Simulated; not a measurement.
Results of PBEsol (PAW) for antifluorite Na2Se.

Numerical settings: plane-wave cutoff 520 eV, 8×8×8 k mesh, Fermi–Dirac smearing 0.01 eV, scalar-relativistic PAW data made under PBE.

Cell (relaxed at this level):

```cif
data_Na2Se
_chemical_formula_sum 'Na2 Se1'
_space_group_name_H-M_alt 'P 1'
_space_group_IT_number 1
_cell_length_a 4.78853
_cell_length_b 4.78853
_cell_length_c 4.78853
_cell_angle_alpha 60.000
_cell_angle_beta 60.000
_cell_angle_gamma 60.000
loop_
_space_group_symop_operation_xyz
  'x, y, z'
loop_
_atom_site_label
_atom_site_type_symbol
_atom_site_fract_x
_atom_site_fract_y
_atom_site_fract_z
_atom_site_occupancy
Na1 Na 0.25000 0.25000 0.25000 1
Na2 Na 0.75000 0.75000 0.75000 1
Se1 Se 0.00000 0.00000 0.00000 1
```

Question: Predict the bulk modulus, band gap and pressure derivative B′ of the bulk modulus.

Answer: 
* **bulk modulus**: 25.2 GPa
* **band gap**: 2.00 eV (direct)
* **pressure derivative B′ of the bulk modulus**: 4.3

Spin–orbit coupling is not included.

The computed numbers hold no vibrational or temperature effects.
